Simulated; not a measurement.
Computed with an electronic-structure code on PBE0-D4/def2-TZVP structures; ΔE is electronic, products minus reactants. CCSD(T)/CBS adds triple-zeta CCSD(T) − MP2 to the extrapolated MP2 energy (def2 sets, frozen cores). This one scheme is used for every species. Double bonds are as drawn, so ΔE can hold a change between cis and trans. DFT in def2-TZVPP. B3LYP here is the variant with VWN-RPA as its local correlation; programs differ in this. HSE06 is defined as in plane-wave codes. Each species was taken in one conformer, which may not be the lowest.

Consider the substitution at a C–Cl bond: `C/N=C(/O)Cl` + NH₃ → `C/N=C(\N)O` + HCl.

(1) Is it downhill or uphill in electronic energy at CCSD(T)/CBS, and by how much? (Best estimate.)

(2) What do these levels give: CAM-B3LYP-D4, B2PLYP, PBE-QIDH, PBE, BLYP, B3LYP, r2SCANh, HSE06, MP2/def2-SVP, HF/def2-TZVPP, SCS-MP2/def2-QZVPP, CCSD/CBS(def2)? (Best estimate.)

Largest T1 diagnostic among the species: 0.013.

Answers

(1) Computed: Downhill: ΔE = -36.0 kJ/mol.

(2) The calculation gave: CAM-B3LYP-D4 -44.0, B2PLYP -36.1, PBE-QIDH -42.1, PBE -29.6, BLYP -27.4, B3LYP -36.4, r2SCANh -38.5, HSE06 -38.8, MP2/def2-SVP -45.7, HF/def2-TZVPP -56.4, SCS-MP2/def2-QZVPP -34.6, CCSD/CBS(def2) -40.6 kJ/mol.

In def2-TZVPP, CCSD(T) changes the Hartree–Fock value by +18.2 kJ/mol (the triples alone add +4.6 kJ/mol) and MP2 changes it by +21.3 kJ/mol. From BLYP to BHLYP (50 % exact exchange), in def2-TZVPP and without D4, ΔE moves by −19.4 kJ/mol.

Wall times of runs on species here (2 to 11 atoms): PBE0-D4/def2-TZVPP single point (4 runs), 0.2 to 4.3 s each; B3LYP-D4/def2-TZVPP single point (4 runs), 0.25 to 7 s each; PBE0-D4/def2-TZVP relaxation (4 runs), 0.65 to 40 s each; PBE0-D4/def2-TZVP vibrational analysis (4 runs), 1.5 s to 3.1 min each. They ran on 2 to 4 threads of various AMD EPYC, Arm Neoverse and Intel Xeon processors (where recorded). Some hosts were shared, so the times are rough. The program was a development build.
